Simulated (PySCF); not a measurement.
Gas-phase reaction: 2 Al(CH₃)₃ + 2 HCHO (formaldehyde) ⇌ 2 Al(CH₃)₂OH + C₄H₈ (trans-2-butene)

Computed with PySCF and rigid-rotor harmonic-oscillator thermochemistry at 1 bar. † marks an energy on the PBE0/def2-TZVP geometry and frequencies. CCSD(T) freezes the core. All species are closed-shell singlets. Al(CH₃)₂OH: computed as isolated molecules; such fragments, hydroxides, amides, oligomers or adducts are transient or little studied in the gas. CCSD(T) isn't extrapolated to the basis-set limit.

CCSD(T)/def2-SVP† gives ΔH°(298 K) = -378 kJ.

**Question.** What do PBE0/def2-SVP†, M06-2X/def2-TZVP†, ωB97M-V/def2-TZVP† give?

**Answer.** PBE0/def2-SVP†: -391 kJ; M06-2X/def2-TZVP†: -420 kJ; ωB97M-V/def2-TZVP†: -403 kJ. For scale, ΔH°(298 K) is -378 kJ at this level, -403 kJ at ωB97M-V/def2-TZVP†, and runs from -455 to -345 kJ over the 18 levels computed.
